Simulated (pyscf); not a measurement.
Structures and frequencies: ωB97X-D3(BJ)/def2-SVP in PySCF.

**Question.** Estimate the classical barrier height and the reaction energy of H₃Ge–O–GeH₃ (SMILES [GeH3][O][GeH3]) → :HGe–O–GeH₃ (SMILES [GeH][O][GeH3]) [singlet] + H₂ (SMILES [H][H]) at ωB97M-D3(BJ)/def2-TZVP. The step runs on the singlet surface, breaks Ge–H, Ge–H, Ge–H and forms Ge–H, H–H; take the reactant's lowest minimum found as zero.

**Answer.** ΔE‡ = 74.2 kcal/mol, ΔE = +26.2 kcal/mol. Zero-point energy shifts the barrier by -3.5 kcal/mol. It is a multi-bond step, with an imaginary mode of 181i cm⁻¹. The same reactants have a lower exit, to GeH₄ + O=GeH₂ (barrier +61.8 kcal/mol at ωB97M-D3(BJ)/def2-TZVP, against +74.2 kcal/mol here). This route involves both germanium atoms and is not the easiest way to lose H₂: a saddle where both hydrogens leave the same Ge lies well below it at ωB97X-D3(BJ)/def2-SVP, though the descent from that saddle did not confirm its link to the reactant. Elements up to Kr have no core potential and no relativistic terms here.
